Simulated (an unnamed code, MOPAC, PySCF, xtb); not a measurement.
Noncovalent pair: C2H4 (SMILES C=C) (first 6 atoms) with CH2O (SMILES C=O); geometry from B3LYP-D3(BJ)/def2-TZVP, rigid monomers moved along the line of their centres of mass till C2···C7 is 4.55 Å.
(charge 0, multiplicity 1):
```json
[
 {"atom": "C", "x (Å)": "-0.6414", "y (Å)": "-0.4697", "z (Å)": "0.3149"},
 {"atom": "C", "x (Å)": "0.2091", "y (Å)": "0.5451", "z (Å)": "0.2464"},
 {"atom": "H", "x (Å)": "-0.3536", "y (Å)": "-1.4234", "z (Å)": "0.7403"},
 {"atom": "H", "x (Å)": "-1.6558", "y (Å)": "-0.3890", "z (Å)": "-0.0569"},
 {"atom": "H", "x (Å)": "-0.0744", "y (Å)": "1.4980", "z (Å)": "-0.1843"},
 {"atom": "H", "x (Å)": "1.2247", "y (Å)": "0.4600", "z (Å)": "0.6134"},
 {"atom": "C", "x (Å)": "0.0702", "y (Å)": "0.1105", "z (Å)": "4.7750"},
 {"atom": "O", "x (Å)": "0.9625", "y (Å)": "-0.6037", "z (Å)": "5.1397"},
 {"atom": "H", "x (Å)": "0.2272", "y (Å)": "1.1819", "z (Å)": "4.5477"},
 {"atom": "H", "x (Å)": "-0.9655", "y (Å)": "-0.2574", "z (Å)": "4.6472"}
]
```

Counterpoise-corrected where a basis set is named; no monomer relaxation. Rows marked so take none.

Frozen-core correlation. CBS: X⁻³ extrapolation of the correlation energy, Hartree–Fock from the larger set. Rows in 6-31G* carry no dispersion term and start afresh at each structure (6-31G* with six Cartesian d functions). The state that PM6 reach isn't checked.

The values were computed with the unnamed code; MOPAC for PM6 (differences of heats of formation); PySCF for 6-31G* rows; xtb for the GFN methods. Each number belongs to the level named beside it.

```
level                                                     interaction energy (meV)
--------------------------------------------------------  ------------------------
PM6                                                                          -11.9
GFN1-xTB                                                                     -14.7
HF/6-31G*                                                                    -18.6
BP86/6-31G* (no counterpoise)                                                 -9.2
r2SCAN/def2-TZVPPD                                                           -23.1
PBE0/def2-TZVPPD                                                             -21.8
wB97M-V/def2-TZVPPD                                                          -30.5
SCS-MP2/aug-cc-pVDZ                                                          -25.4
MP2/CBS(aug-cc-pVDZ, aug-cc-pVTZ) + ΔCCSD(T)/aug-cc-pVDZ                         …
```

**Question.** What belongs in the gaps?

**Answer.** 
- MP2/CBS(aug-cc-pVDZ, aug-cc-pVTZ) + ΔCCSD(T)/aug-cc-pVDZ, interaction energy (meV): -29.3
